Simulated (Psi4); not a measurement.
# HF/3-21G run of C4H8 (1-butene)

Aim: the energy change on altering one bond length of C4H8 (1-butene) at HF/3-21G, from 2 runs. 

Program for the calculation: Psi4 1.11.

**1. The structure to begin with**

C4H8 has 12 atoms, charge 0, and is taken as a singlet. As SMILES, `C=CCC`. Geometry: relaxed at PBE0-D4/def2-TZVP. This is one conformer, not always the lowest.

Bond lengths: C1–C2 1.325 Å, C2–C3 1.492 Å, C3–C4 1.525 Å, C1–H5 1.086 Å, C1–H6 1.084 Å, C2–H7 1.090 Å, C3–H8 1.094 Å, C3–H9 1.097 Å, C4–H10 1.093 Å, C4–H11 1.092 Å, C4–H12 1.092 Å. Some angles: C1–C2–C3 125.3°, C2–C3–C4 112.5°, C1–C2–H7 118.9°, C3–C2–H7 115.8°, C2–C1–H5 121.3°, C2–C1–H6 121.7°, C2–C3–H8 109.5°, C2–C3–H9 109.0°, C4–C3–H8 110.2°, C4–C3–H9 108.9°.

**2. Energy and gradient at HF/3-21G**

input.json reads:

```json
{
  "schema_name": "qcschema_input",
  "schema_version": 1,
  "molecule": {
    "schema_name": "qcschema_molecule",
    "schema_version": 2,
    "symbols": ["C", "C", "C", "C", "H", "H", "H", "H", "H", "H", "H", "H"],
    "geometry": [-0.19426385, 3.59992827, 1.05975841, 0.61926325, 1.68128933, -0.32937926, -0.84281785, -0.66612846, -0.87966751, 0.48792729, -3.03905755, 0.06840809, -2.06528168, 3.58896786, 1.90314318, 0.96924053, 5.25022609, 1.4027437, 2.51333575, 1.7670829, -1.13326876, -2.72555199, -0.51929674, -0.03703863, -1.12060759, -0.82562134, -2.92794166, 2.36820478, -3.22122715, -0.76817367, 0.71847387, -2.98387755, 2.1189499, -0.58260256, -4.73697648, -0.41347208],
    "molecular_charge": 0,
    "molecular_multiplicity": 1,
    "fix_symmetry": "c1"
  },
  "driver": "gradient",
  "model": {
    "method": "hf",
    "basis": "3-21G"
  },
  "keywords": {
    "reference": "rhf",
    "puream": true,
    "e_convergence": 1e-09,
    "d_convergence": 1e-08,
    "scf_type": "pk"
  }
}
```

Started as:

```console
$ psi4 --qcschema input.json -n 1 --memory 1600MB
```

stdout:

```text
[...]
  Running in c1 symmetry.
[...]
  Nuclear repulsion =  117.580101145609106
[...]
  Multiplicity = 1
[...]
  Nalpha       = 16
  Nbeta        = 16
[...]
    Number of basis functions: 52
[...]
   @RHF iter   1:  -155.17749448366780   -8.23571e-01   5.99664e-03 ADIIS/DIIS
[...]
   @RHF iter  11:  -155.24216599648832   -9.09495e-13   4.79593e-09 DIIS
[...]
    Orbital Energies [Eh]
    ---------------------
    Doubly Occupied:
       1A    -11.172444     2A    -11.166759     3A    -11.159143
       4A    -11.156749     5A     -1.083439     6A     -0.991250
       7A     -0.855651     8A     -0.751395     9A     -0.644925
      10A     -0.608242    11A     -0.585679    12A     -0.531924
      13A     -0.517053    14A     -0.480298    15A     -0.468764
      16A     -0.357882
[...]
  @RHF Final Energy:  -155.24216599648832
   => Energetics <=
    Nuclear Repulsion Energy =            117.5801011456091061
    One-Electron Energy =                -440.5813374059522403
    Two-Electron Energy =                 167.7590702638548237
    Total Energy =                       -155.2421659964883247
[...]
 Multipole Moments:
 ------------------------------------------------------------------------------------
     Multipole            Electronic (a.u.)      Nuclear  (a.u.)        Total (a.u.)
 ------------------------------------------------------------------------------------
 L = 1.  Multiply by 2.5417464519 to convert [e a0] to [Debye]
 Dipole X            :          0.0342937           -0.0276111            0.0066826
 Dipole Y            :          1.9405781           -2.0526920           -0.1121140
 Dipole Z            :         -0.1754829            0.1302698           -0.0452131
 Magnitude           :                                                    0.1210720
[...]
  -Total Gradient:
     Atom            X                  Y                   Z
    ------   -----------------  -----------------  -----------------
       1       -0.000440069054     0.004398310751     0.002670037649
       2       -0.010977999475    -0.017495511205    -0.006367305947
       3        0.017680345663    -0.001556149305     0.010564142769
       4       -0.008468075793     0.013504635165    -0.006621971847
       5       -0.007802387236    -0.001032238528     0.002915391020
       6        0.005110518146     0.006208959041     0.000994981600
       7        0.008121400390     0.000832807354    -0.002877210425
       8       -0.005855762039     0.001399851782     0.002113228253
       9       -0.001061343727    -0.000232831907    -0.006082885833
      10        0.005166171494    -0.000912471307    -0.001730712410
      11        0.001069963243    -0.000380891433     0.005619007541
      12       -0.002542761611    -0.004734470407    -0.001196702371
[...]
```

It took 2.6 s on 1 thread of Intel Xeon Platinum 8375C at 2.90GHz (Ice Lake), shared host; peak memory 0.19 GiB.

**3. The distorted shape: a single-point energy at HF/3-21G**

c4h8.dat reads:

```
memory 1600 MB

molecule {
  0 1
  C      0.196107     1.881689     0.427022
  C      0.626607     0.866389    -0.308078
  C     -0.147093    -0.375811    -0.599278
  C      0.557107    -1.631511    -0.097578
  H     -0.793993     1.875889     0.873322
  H      0.811807     2.754989     0.608522
  H      1.628907     0.911789    -0.733478
  H     -1.442300    -0.274800    -0.019600
  H     -0.294093    -0.460211    -1.683178
  H      1.552107    -1.727911    -0.540278
  H      0.679107    -1.602311     0.987522
  H     -0.009393    -2.530011    -0.352578
  units angstrom
  symmetry c1
  no_reorient
  no_com
}

set basis 3-21G
set reference rhf
set puream true
set e_convergence 1e-09
set d_convergence 1e-08
set scf_type pk

e_tot, wfn = energy("scf", return_wfn=True)
oeprop(wfn, "MAYER_INDICES", "LOWDIN_CHARGES", "WIBERG_LOWDIN_INDICES", title="SCF")
```

Started as:

```console
$ psi4 -i c4h8.dat -o c4h8.out -n 1
```

c4h8.out:

```text
[...]
  Running in c1 symmetry.
[...]
  Nuclear repulsion =  116.438711329188152
[...]
  Multiplicity = 1
[...]
  Nalpha       = 16
  Nbeta        = 16
[...]
    Number of basis functions: 52
[...]
   @RHF iter   1:  -155.13333692565104   -9.70642e-01   5.96992e-03 DIIS/ADIIS
[...]
   @RHF iter  11:  -155.20078315310926   -3.29692e-12   9.73475e-09 DIIS
[...]
    Orbital Energies [Eh]
    ---------------------
    Doubly Occupied:
       1A    -11.201729     2A    -11.175578     3A    -11.161036
       4A    -11.160675     5A     -1.080031     6A     -0.991702
       7A     -0.850522     8A     -0.739689     9A     -0.644294
      10A     -0.601069    11A     -0.580743    12A     -0.535225
      13A     -0.517993    14A     -0.475998    15A     -0.432641
      16A     -0.359819
[...]
  @RHF Final Energy:  -155.20078315310926
   => Energetics <=
    Nuclear Repulsion Energy =            116.4387113291881519
    One-Electron Energy =                -438.2615036292986588
    Two-Electron Energy =                 166.6220091470012505
    Total Energy =                       -155.2007831531092563
[...]
 Multipole Moments:
 ------------------------------------------------------------------------------------
     Multipole            Electronic (a.u.)      Nuclear  (a.u.)        Total (a.u.)
 ------------------------------------------------------------------------------------
 L = 1.  Multiply by 2.5417464519 to convert [e a0] to [Debye]
 Dipole X            :        -17.8559156           18.0062875            0.1503719
 Dipole Y            :         -6.5175596            6.4098735           -0.1076860
 Dipole Z            :          8.1002945           -8.1772569           -0.0769624
 Magnitude           :                                                    0.2003278
[...]
```

Wall time 2.3 s (1 thread of Intel Xeon Platinum 8375C at 2.90GHz (Ice Lake), shared host); peak memory 0.19 GiB.

**4. What came out**

Level: HF/3-21G.

| quantity | value |
| --- | --- |
| first shape: total energy | -155.24217 Eh |
| first shape: dipole moment | 0.31 D |
| first shape: HOMO energy | -9.74 eV |
| first shape: LUMO energy | 5.15 eV |
| first shape: HOMO–LUMO gap | 14.89 eV |
| first shape: largest force on an atom | 1.111 eV/Å |
| distorted shape: total energy | -155.20078 Eh |
| distorted shape: dipole moment | 0.51 D |
| distorted shape: HOMO energy | -9.79 eV |
| distorted shape: LUMO energy | 5.09 eV |
| distorted shape: HOMO–LUMO gap | 14.88 eV |
| energy change with the C3–H8 bond stretched from 1.094 to 1.423 Å | 1.126 eV |

With the C3–H8 bond stretched from 1.094 to 1.423 Å the energy rises by 1.13 eV (109 kJ/mol). The first shape isn't relaxed at this level, so the change isn't measured from a minimum. The largest force (first shape) is 1.11 eV/Å: the shape isn't a stationary point for this species at this level.
